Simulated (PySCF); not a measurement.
# Calculated NMR parameters of C=C(C)/P=C/C

| Quantity | Value |
| --- | --- |
| Formula | C5H9P |
| SMILES | C=C(C)/P=C/C |
| InChI | InChI=1S/C5H9P/c1-4-6-5(2)3/h4H,2H2,1,3H3 |
| Point group of the computed structure | Cs |
| Carbon signals | 5 |
| Proton signals | 5 |

Molfile (atoms numbered from 1):
```
C5H9P
     RDKit          3D

 15 14  0  0  0  0  0  0  0  0999 V2000
   -2.2066    1.4906   -0.0918 C   0  0  0  0  0  0  0  0  0  0  0  0
   -1.2494    0.6026    0.1704 C   0  0  0  0  0  0  0  0  0  0  0  0
   -1.4895   -0.5778    1.0576 C   0  0  0  0  0  0  0  0  0  0  0  0
    0.3702    0.9175   -0.6229 P   0  0  0  0  0  0  0  0  0  0  0  0
    1.3336   -0.3509   -0.0999 C   0  0  0  0  0  0  0  0  0  0  0  0
    2.7582   -0.4812   -0.5178 C   0  0  0  0  0  0  0  0  0  0  0  0
   -2.0271    2.3387   -0.7320 H   0  0  0  0  0  0  0  0  0  0  0  0
   -3.1991    1.4038    0.3218 H   0  0  0  0  0  0  0  0  0  0  0  0
   -0.8194   -0.5551    1.9168 H   0  0  0  0  0  0  0  0  0  0  0  0
   -1.3190   -1.5068    0.5140 H   0  0  0  0  0  0  0  0  0  0  0  0
   -2.5162   -0.5712    1.4184 H   0  0  0  0  0  0  0  0  0  0  0  0
    0.9773   -1.1300    0.5601 H   0  0  0  0  0  0  0  0  0  0  0  0
    2.9189   -1.4285   -1.0358 H   0  0  0  0  0  0  0  0  0  0  0  0
    3.0499    0.3319   -1.1786 H   0  0  0  0  0  0  0  0  0  0  0  0
    3.4136   -0.4755    0.3551 H   0  0  0  0  0  0  0  0  0  0  0  0
  1  2  2  0
  2  3  1  0
  2  4  1  0
  4  5  2  0
  5  6  1  0
  1  7  1  0
  1  8  1  0
  3  9  1  0
  3 10  1  0
  3 11  1  0
  5 12  1  0
  6 13  1  0
  6 14  1  0
  6 15  1  0
M  END
```

Isolated molecule, one computed conformer, fast rotation and ring inversion assumed for equivalent nuclei, relativity neglected. PBE0/pcSseg-1 with gauge-including orbitals; geometry: GFN2-xTB; PySCF 2.14.

δ = σ(ref) − σ, references computed at the same level: TMS for $^{1}$H and $^{13}$C; $^{31}$P against H3PO4.

| carbon | δC, type | δH (multiplicity) | HMBC from (2–3 bonds) | span of the C tensor (ppm) |
| --- | --- | --- | --- | --- |
| C1 | 136.5, CH2 | H7 5.91 (m); H8 6.14 (m) | H9/H10/H11 | 200 |
| C2 | 161.1, C | – | H12, H8, H7, H9/H10/H11 | 249 |
| C3 | 25.3, CH3 | 2.27 (m) | H8, H7 | 31 |
| C5 | 194.4, CH | 8.93 (m) | H13/H14/H15 | 373 |
| C6 | 24.8, CH3 | 2.48 (m) | H12 | 39 |

Other nuclei:
```json
{"atoms": "P4", "nucleus": "$^{31}$P", "environment": "phosphorus bonded to 2 C", "δ (ppm)": "274.0", "σ (ppm)": "44.4"}
```

- δC 194.4: carbon double-bonded to a heavier main-group atom.
- δC 161.1: fully substituted alkene carbon; an sp2 carbon of a C=C bond.
- δC 136.5: terminal =CH2 carbon; an sp2 carbon of a C=C bond.
- δC 24.8: methyl carbon; saturated and bonded to C and H only.
- δH 8.93: hydrogen on a carbon double-bonded to a heavier main-group atom.

Splittings by $^{31}$P in the carbon and heteronuclear signals aren't shown, as no couplings were computed. Shifts are as computed. Against solution values, carbons near 30 ppm lie about +3 ppm off and those near 130 ppm about +5 ppm. Of 1211 compounds with measured shifts, 218 miss one by over three times the rms of a fit or turn the order of signals round; such compounds aren't used in these exercises. Experimental scales use liquid or dissolved standards, which lie at an offset from isolated H3PO4. Multiplicities follow the n + 1 count of equivalent neighbours, as no J values were calculated; m marks all less simple cases, F and P coupling included.

The PBE0/pcSseg-1 NMR shielding run behind this (15 atoms in its input) took 33 s (wall time) on one thread (processor not recorded).
